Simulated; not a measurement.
Reaction (isomerisation): `CCC(=N)F` → `C/N=C(/C)F`

Program: an electronic-structure code. Geometries: PBE0-D4/def2-TZVP. ΔE: electronic, gas phase. CCSD(T)/CBS adds triple-zeta CCSD(T) − MP2 to the extrapolated MP2 energy (def2 sets, frozen cores). Functionals use def2-TZVPP. HSE06 is defined as in plane-wave codes. One conformer a species, not always the lowest.

Question: Is it downhill or uphill in electronic energy at CCSD(T)/CBS, and by how much? (Estimate.)

Answer: the program gave: Uphill: ΔE = +24.7 kJ/mol.

Question: What do these levels give: HSE06-D4, B2PLYP, BLYP, MP2/def2-SVP, CCSD(T)/def2-SVP, HF/def2-QZVPP? (Estimate.)

Answer: Computed: HSE06-D4 21.2, B2PLYP 21.1, BLYP 16.5, MP2/def2-SVP 24.7, CCSD(T)/def2-SVP 23.4, HF/def2-QZVPP 22.6 kJ/mol.

Largest T1 diagnostic among the species: 0.012.

From BLYP to BHLYP (50 % exact exchange), in def2-TZVPP and without D4, ΔE moves by +4.2 kJ/mol. Leaving LDA and LC-ωPBE aside and taking each functional with its dispersion term where it has one, the values, not all of them listed here, spread over 6.9 kJ/mol, from BLYP-D4 to ωB97M-V.

Wall times of runs on species here (11 atoms): BLYP-D4/def2-TZVPP single point (2 runs), 1.2 to 1.6 s each; PBE0-D4/def2-TZVP vibrational analysis (2 runs), 93 s to 2 min each. They ran on 4 threads of Arm Neoverse V1 or Intel Xeon Platinum 8488C. The hosts were shared with other jobs. The program was a development build.
